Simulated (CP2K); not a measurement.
**MNDO run of CH5SSi (SMILES [CH2]S[SiH3])**

What is the vertical ionisation energy of CH5SSi at MNDO? 

The results are computed with CP2K 2026.2.

2 further runs of the same task are left out: 2 set aside as unsound or not needed.

## 1. The molecule

CH5SSi has 8 atoms, charge 0, and is taken as a doublet. As SMILES, `[CH2]S[SiH3]`. The coordinates come from a GFN2-xTB relaxation. This is one conformer, not always the lowest.

Bond lengths: C1–S2 1.711 Å, S2–Si3 2.169 Å, C1–H4 1.073 Å, C1–H5 1.074 Å, Si3–H6 1.457 Å, Si3–H7 1.451 Å, Si3–H8 1.457 Å. Angles: C1–S2–Si3 100.1°, S2–C1–H4 118.8°, S2–C1–H5 118.5°, S2–Si3–H6 107.2°, S2–Si3–H7 101.9°, S2–Si3–H8 107.5°, H4–C1–H5 119.8°, H6–Si3–H7 114.1°, H6–Si3–H8 111.2°, H7–Si3–H8 114.1°.

## 2. Energy and forces at MNDO

Input file job.inp:

```
&GLOBAL
  PROJECT job
  RUN_TYPE ENERGY_FORCE
  PRINT_LEVEL MEDIUM
&END GLOBAL

&FORCE_EVAL
  METHOD QS
  &DFT
    MULTIPLICITY 2
    SPIN_POLARIZED T
    &QS
      METHOD MNDO
      EPS_DEFAULT 1.0E-10
      &SE
        &COULOMB
          CUTOFF [angstrom] 50
          RC_RANGE [angstrom] 0
        &END COULOMB
        &EXCHANGE
          CUTOFF [angstrom] 50
          RC_RANGE [angstrom] 0
        &END EXCHANGE
      &END SE
    &END QS
    &POISSON
      PERIODIC NONE
      POISSON_SOLVER ANALYTIC
    &END POISSON
    # SCF settings
    &SCF
      SCF_GUESS ATOMIC
      EPS_SCF 1.0E-06
      MAX_SCF 30
      &OT
        MINIMIZER DIIS
        PRECONDITIONER FULL_ALL
      &END OT
      &OUTER_SCF
        EPS_SCF 1.0E-06
        MAX_SCF 8
      &END OUTER_SCF
    &END SCF
    # extra output
    &PRINT
      &MOMENTS
        PERIODIC F
        REFERENCE COM
        MAX_MOMENT 1
      &END MOMENTS
      &MO_CUBES
        NLUMO 5
        NHOMO -1
        WRITE_CUBE F
      &END MO_CUBES
      &HIRSHFELD OFF
      &END HIRSHFELD
    &END PRINT
  &END DFT
  &SUBSYS
    &CELL
      ABC 15.4 15.4 16
      PERIODIC NONE
    &END CELL
    &COORD
      C     -0.739890     0.762340    -1.259220
      S     -0.763500    -0.831250    -0.635430
      Si     0.609970    -0.606960     1.028240
      H     -0.116890     0.975800    -2.105920
      H     -1.552950     1.420260    -1.016300
      H      0.052440     0.407610     1.913720
      H      0.617230    -1.944640     1.591150
      H      1.893600    -0.183160     0.483750
    &END COORD
    &TOPOLOGY
      &CENTER_COORDINATES
      &END CENTER_COORDINATES
    &END TOPOLOGY
  &END SUBSYS
  # extra output
  &PRINT
    &FORCES ON
    &END FORCES
  &END PRINT
&END FORCE_EVAL
```

On the command line:

```sh
$ OMP_NUM_THREADS=1 cp2k.psmp job.inp > job.out
```

Output:

```text
CP2K| version string:                                       CP2K version 2026.2
[...]
 GLOBAL| Method name                                                        CP2K
[...]
 GLOBAL| Run type                                                   ENERGY_FORCE
[...]
                             - Atoms:                                          8
[...]
                             - Spherical basis functions:                     17
[...]
 Number of electrons:                                                         10
[...]
     1 OT DIIS     0.15E+00    0.0     0.20505760       -15.7259691902 -1.57E+01
[...]
    10 OT DIIS     0.15E+00    0.0     0.00000049       -18.8916185468 -4.54E-10
  *** SCF run converged in    10 steps ***
  Core-core repulsion energy [eV]:                            827.25941968391635
  Core Hamiltonian energy [eV]:                              -782.72003413761979
  Two-electron integral energy [eV]:                        -1117.21293898891508
  Electronic energy [eV]:                                   -1341.32650363207745
  Total energy [eV]:                                         -514.06708394816098
  Atomic reference energy [eV]:                               515.17068226617323
  Heat of formation [kcal/mol]:                                25.44958381608979
[...]
 SE_DIPOLE| Moment [Debye]         -1.79238536      -1.22889671      -1.76504380
 SE_DIPOLE| Derivative [a.u.]       0.00000000       0.00000000       0.00000000
 *** WARNING in qs_scf_post_se.F:140 :: Printing of MO cube files not ***
 *** implemented for Semi-Empirical method.                           ***
 ENERGY| Total FORCE_EVAL ( QS ) energy [hartree]            -18.891618546798011
 FORCES| Atomic forces [hartree/bohr]
 FORCES|   Atom     x               y               z               |f|
 FORCES|      1 -9.09094056E-03 -4.81318027E-02  9.34835174E-03   4.98668959E-02
 FORCES|      2  2.14790911E-02  4.58310078E-02  8.39061336E-03   5.13053119E-02
 FORCES|      3 -6.01643435E-03 -4.41959207E-03 -5.38315039E-03   9.20372666E-03
 FORCES|      4  5.63287606E-03  3.84628765E-03 -2.91192251E-03   7.41636799E-03
 FORCES|      5 -1.67830850E-03  5.91315672E-03  2.83341202E-03   6.76833550E-03
 FORCES|      6  1.32868176E-02 -2.22031767E-02 -1.72678590E-02   3.11078693E-02
 FORCES|      7  2.79628701E-03  2.86925583E-02 -8.36667955E-03   3.00180520E-02
 FORCES|      8 -2.64093884E-02 -9.52843898E-03  1.33572343E-02   3.10911990E-02
 FORCES| Sum    -8.32667268E-17  1.52655666E-16 -2.77555756E-17
 FORCES| Total atomic force                                       1.76089387E-16
[...]
```

Wall time 1.2 s (1 thread of Arm Neoverse N1, shared host); peak memory 0.14 GiB.

## 3. The singlet cation at the same level

Input file run.inp:

```
&GLOBAL
    PROJECT run
    RUN_TYPE ENERGY_FORCE
    PRINT_LEVEL MEDIUM
&END GLOBAL

&FORCE_EVAL
    METHOD QUICKSTEP
    &DFT
        CHARGE 1
        ! Quickstep
        &QS
            METHOD MNDO
            EPS_DEFAULT 1.0E-10
            &SE
                &COULOMB
                    CUTOFF [angstrom] 50
                    RC_RANGE [angstrom] 0
                &END COULOMB
                &EXCHANGE
                    CUTOFF [angstrom] 50
                    RC_RANGE [angstrom] 0
                &END EXCHANGE
            &END SE
        &END QS
        &POISSON
            PERIODIC NONE
            POISSON_SOLVER ANALYTIC
        &END POISSON
        ! SCF settings
        &SCF
            SCF_GUESS ATOMIC
            EPS_SCF 1.0E-06
            MAX_SCF 80
            &DIAGONALIZATION
                ALGORITHM STANDARD
            &END DIAGONALIZATION
            &MIXING
                METHOD DIRECT_P_MIXING
                ALPHA 0.4
            &END MIXING
        &END SCF
        &PRINT
            &MOMENTS
                PERIODIC F
                REFERENCE COM
                MAX_MOMENT 1
            &END MOMENTS
            &MO ON
                ENERGIES T
                OCCUPATION_NUMBERS T
                NDIGITS 6
                &EACH
                    QS_SCF 0
                &END EACH
                ADD_LAST NUMERIC
            &END MO
            &HIRSHFELD OFF
            &END HIRSHFELD
        &END PRINT
    &END DFT
    &SUBSYS
        &CELL
            ABC 15.4 15.4 16
            PERIODIC NONE
        &END CELL
        &COORD
            C     -0.739890     0.762340    -1.259220
            S     -0.763500    -0.831250    -0.635430
            Si     0.609970    -0.606960     1.028240
            H     -0.116890     0.975800    -2.105920
            H     -1.552950     1.420260    -1.016300
            H      0.052440     0.407610     1.913720
            H      0.617230    -1.944640     1.591150
            H      1.893600    -0.183160     0.483750
        &END COORD
        &TOPOLOGY
            &CENTER_COORDINATES
            &END CENTER_COORDINATES
        &END TOPOLOGY
    &END SUBSYS
    ! extra output
    &PRINT
        &FORCES ON
        &END FORCES
    &END PRINT
&END FORCE_EVAL
```

On the command line:

```sh
$ OMP_NUM_THREADS=1 cp2k.psmp run.inp > run.out
```

Output:

```text
CP2K| version string:                                       CP2K version 2026.2
[...]
 GLOBAL| Method name                                                        CP2K
[...]
 GLOBAL| Run type                                                   ENERGY_FORCE
[...]
                             - Atoms:                                          8
[...]
                             - Spherical basis functions:                     17
[...]
 Number of electrons:                                                         18
[...]
     1 P_Mix/Diag. 0.40E+00    0.0     0.72744478       -14.5359132654 -1.45E+01
[...]
    19 DIIS/Diag.  0.22E-06    0.0     0.00000050       -18.5661586020 -3.87E-12
  *** SCF run converged in    19 steps ***
  Core-core repulsion energy [eV]:                            827.25941968391635
  Core Hamiltonian energy [eV]:                              -750.06602957983125
  Two-electron integral energy [eV]:                        -1164.80851712724620
  Electronic energy [eV]:                                   -1332.47028814345435
  Total energy [eV]:                                         -505.21086845953795
  Atomic reference energy [eV]:                               515.17068226617323
  Heat of formation [kcal/mol]:                               229.67878088212748
[...]
 SE_DIPOLE| Moment [Debye]         -0.57686783      -3.85754593       0.87965751
 SE_DIPOLE| Derivative [a.u.]       0.00000000       0.00000000       0.00000000
 ENERGY| Total FORCE_EVAL ( QS ) energy [hartree]            -18.566158601956644
 FORCES| Atomic forces [hartree/bohr]
 FORCES|   Atom     x               y               z               |f|
 FORCES|      1 -2.30618956E-02 -9.60800713E-02  1.07486017E-02   9.93919693E-02
 FORCES|      2  8.16883070E-03  8.59538975E-02 -2.43035335E-02   8.96965107E-02
 FORCES|      3  3.17023411E-02 -1.20428162E-02  4.53945365E-02   5.66633197E-02
 FORCES|      4  1.35528530E-02  8.98433953E-03 -5.89847380E-03   1.72971146E-02
 FORCES|      5 -4.39188218E-03  1.39993554E-02  7.25645606E-03   1.63684677E-02
 FORCES|      6  8.87985116E-03 -2.21824580E-02 -2.56507887E-02   3.50553300E-02
 FORCES|      7 -1.63144832E-03  3.00657880E-02 -1.45883875E-02   3.34579480E-02
 FORCES|      8 -3.32186499E-02 -8.69803489E-03  7.04158933E-03   3.50530811E-02
 FORCES| Sum     9.71445147E-17  3.19189120E-16 -1.38777878E-17
 FORCES| Total atomic force                                       3.33933143E-16
[...]
```

It took 0.4 s on 1 thread of Arm Neoverse N1, shared host; peak memory 0.14 GiB.

## 4. Summary of results

At MNDO:

| quantity | value |
| --- | --- |
| doublet CH5SSi: total energy | -18.89162 Eh |
| doublet CH5SSi: dipole moment | 2.80 D |
| doublet CH5SSi: heat of formation at this unrelaxed shape | 25.4 kcal/mol |
| doublet CH5SSi: largest force on an atom | 2.638 eV/Å |
| singlet cation: total energy | -18.56616 Eh |
| singlet cation: HOMO energy | -15.88 eV |
| singlet cation: heat of formation at this unrelaxed shape | 229.7 kcal/mol |
| singlet cation: largest force on an atom | 5.111 eV/Å |
| vertical ionisation energy (to the singlet cation) | 8.856 eV |

In words: Removing an electron at fixed nuclei costs 8.86 eV (204 kcal/mol). The largest force (doublet CH5SSi) is 2.64 eV/Å: the shape isn't a stationary point for this species at this level. Only the singlet of the ionised species was computed; a triplet could lie lower.
